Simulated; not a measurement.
System: Sb2O3 (Pccn, No. 56). Method: r²SCAN (PAW).

Settings: plane-wave cutoff 560 eV, 8×6×4 k mesh (along the axes of the cell as run), Fermi–Dirac smearing 0.01 eV, scalar-relativistic PAW data made under PBE.

Response to compression and expansion:

Shape and atoms are relaxed at each volume.

```json
[
 {"V (Å³/atom)": "16.430", "P (GPa)": "1.07", "direct gap at Γ (eV)": "2.403"},
 {"V (Å³/atom)": "16.772", "P (GPa)": "0.48", "direct gap at Γ (eV)": "2.537"},
 {"V (Å³/atom)": "17.114", "P (GPa)": "-0.01", "direct gap at Γ (eV)": "2.659"},
 {"V (Å³/atom)": "17.457", "P (GPa)": "-0.39", "direct gap at Γ (eV)": "2.673"},
 {"V (Å³/atom)": "17.799", "P (GPa)": "-0.70", "direct gap at Γ (eV)": "2.687"}
]
```

The gap at Γ does not follow one straight line over these volumes.

Note: the relaxation could not lower the start's symmetry, so the cell can be a saddle point above a distorted one.

Spin–orbit coupling is not included.
